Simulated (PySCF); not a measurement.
C2H4Cl (SMILES [CH2-]CCl), charge -1, singlet, at the geometry of the source list (in this run its highest filled SCF level lies above zero, so its values depend strongly on the basis, on diffuse functions most of all). Base run: PySCF with PBE/STO-3G.

Here is a job for PySCF.
```python
from pyscf import gto, scf, dft

mol = gto.Mole()
mol.atom = '''
    C    -0.524401    0.298022    0.000000
    C     0.981426    0.138218    0.000000
    Cl   -1.347954   -1.289584    0.000000
    H    -0.869380    0.832035    0.885248
    H    -0.869380    0.832035   -0.885248
    H     1.314845   -0.405364    0.885398
    H     1.314845   -0.405364   -0.885398
'''
mol.basis = 'sto-3g'
mol.charge = -1
mol.spin = 0
mol.verbose = 4
mol.build()

mf = dft.RKS(mol)
mf.xc = 'pbe'
mf.kernel()
mo_i, mo_e, stable_i, stable_e = mf.stability(internal=True, external=True, return_status=True, nroots=6, tol=1e-6)
print('internally stable:', stable_i, ' externally stable:', stable_e)
if not stable_e:
    umf = mf.to_uhf() if not hasattr(mf, 'xc') else mf.to_uks()
    umf.scf_summary = {}
    umf.kernel(umf.make_rdm1(mo_e, umf.mo_occ))
mf.analyze()
```

The bond that is stretched is that between atoms 5 and 1. A test that says stable can miss a lower solution.

The base run was repeated with changes; each row names its change, and settings that it needs were set with it.

| change | ΔE vs base (mEh) | <S^2> | HOMO-LUMO gap (eV) | stability test says | outcome |
|---|---|---|---|---|---|
| base | 0.000 | 0.000 | 4.14 | stable | converged |
| bond × 1.25 | 26.206 | 0.000 | 3.77 | stable | converged |
| bond × 1.5 | 76.423 | 0.000 | 1.65 | stable | converged |
| bond × 1.8 | - | - | - | - | not converged |
| bond × 2.2 | 167.2 | 0.000 | 0.67 | external instability | converged |
| bond × 3.0 | - | - | - | - | not converged |

Where a bond breaks into two radicals, a solution with restricted orbitals usually stops being the lowest and lies too high; an unrestricted one lies lower at the price of spin contamination, which <S^2> shows.
